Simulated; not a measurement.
C6H12, a cluster cut from cubic diamond, relaxed as a singlet with RKS PBE0-D4/def2-SVP, starting from the GFN2-xTB geometry. Force threshold 0.02 eV/Å.

Start:

```xyz
18

C    -0.3609    0.8134    1.1646
C     0.2496   -1.4282    0.2265
C     0.7618    0.6559   -1.0679
C    -0.2519    1.4268   -0.2280
C     0.3618   -0.8133   -1.1656
C    -0.7608   -0.6564    1.0711
H    -1.0948    1.3630    1.7579
H     0.6059    0.8930    1.6675
H    -0.0523   -2.4752    0.1474
H     1.2268   -1.3947    0.7145
H     0.8263    1.0933   -2.0665
H     1.7480    0.7322   -0.6038
H    -1.2277    1.3906   -0.7183
H     0.0462    2.4751   -0.1547
H    -0.6029   -0.8902   -1.6725
H     1.0955   -1.3635   -1.7593
H    -1.7509   -0.7331    0.6144
H    -0.8199   -1.0888    2.0728
```

```json
{"step": "1", "energy (eV)": "-6406.4790", "largest force component (eV/Å)": "0.616", "SCF passes": "13"}
{"step": "2", "energy (eV)": "-6406.5234", "largest force component (eV/Å)": "0.200", "SCF passes": "17"}
{"step": "3", "energy (eV)": "-6406.5279", "largest force component (eV/Å)": "0.025", "SCF passes": "18"}
{"step": "4", "energy (eV)": "-6406.5279", "largest force component (eV/Å)": "0.002", "SCF passes": "12"}
```

Force components are those of the run's own axes.

End:

| atom | x (Å) | y (Å) | z (Å) |
| --- | --- | --- | --- |
| C1 | -0.378 | 0.819 | 1.166 |
| C2 | 0.238 | -1.438 | 0.221 |
| C3 | 0.751 | 0.659 | -1.084 |
| C4 | -0.238 | 1.438 | -0.221 |
| C5 | 0.378 | -0.819 | -1.166 |
| C6 | -0.751 | -0.659 | 1.084 |
| H7 | -1.124 | 1.371 | 1.760 |
| H8 | 0.582 | 0.920 | 1.706 |
| H9 | -0.070 | -2.493 | 0.142 |
| H10 | 1.226 | -1.441 | 0.717 |
| H11 | 0.809 | 1.097 | -2.094 |
| H12 | 1.763 | 0.752 | -0.648 |
| H13 | -1.226 | 1.441 | -0.717 |
| H14 | 0.070 | 2.494 | -0.142 |
| H15 | -0.582 | -0.920 | -1.706 |
| H16 | 1.124 | -1.371 | -1.760 |
| H17 | -1.763 | -0.752 | 0.649 |
| H18 | -0.808 | -1.097 | 2.094 |

By distances, no bond broke or formed. The bond that changes most is C5–H15, from 1.09 to 1.11 Å (atoms count from 1).

No frequencies were taken in this run, so the end may be a saddle point.

It took 10 s on 4 threads of Arm Neoverse V1 on a shared host.
